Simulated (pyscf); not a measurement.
Elementary routes open to H₃C–InH–CH₃ + HF in the gas phase (singlet surface):
A. H₃C–In(CH₃)–F + H₂ (H–In, F–H broken; F–In, H–H formed)
B. CH₄ + H₃C–InH–F (C–In, F–H broken; C–H, F–In formed)

Optimised with ωB97X-D3(BJ)/def2-SVP in PySCF.

Question: Rank the routes by free-energy barrier at 600 K, lowest first, for ωB97M-D3(BJ)/def2-TZVP energies (ideal gas, 1 atm, RRHO with modes under 100 cm⁻¹ raised to 100, one conformer, R ln 2 for chiral ones without a mode under 150 cm⁻¹).

Answer: A (84.5 kJ/mol), B (90.2 kJ/mol)

Route A is the fastest of these, ahead of the next by 5.7 kJ/mol. The most stable products are those of B (ΔG = -109.7 kJ/mol), whose barrier is 5.7 kJ/mol higher: the kinetic and the thermodynamic product differ. At 1200 K A is still the fastest. A: On the reactant side the descent ends in a complex, 31.5 kJ/mol under the separated species and 27.4 kJ/mol under the saddle at ωB97X-D3(BJ)/def2-TZVP. B: On the reactant side the descent ends in a complex (not fully relaxed), 27.7 kJ/mol under the separated species and 33.0 kJ/mol under the saddle at ωB97X-D3(BJ)/def2-TZVP. On the product side the descent ends in a complex, 18.1 kJ/mol under the separated species and 140.5 kJ/mol under the saddle at ωB97X-D3(BJ)/def2-TZVP. Only these routes are compared; each barrier is that of the saddle found, and lower ones may exist. Elements past Kr carry the def2 core potentials, without spin-orbit coupling.
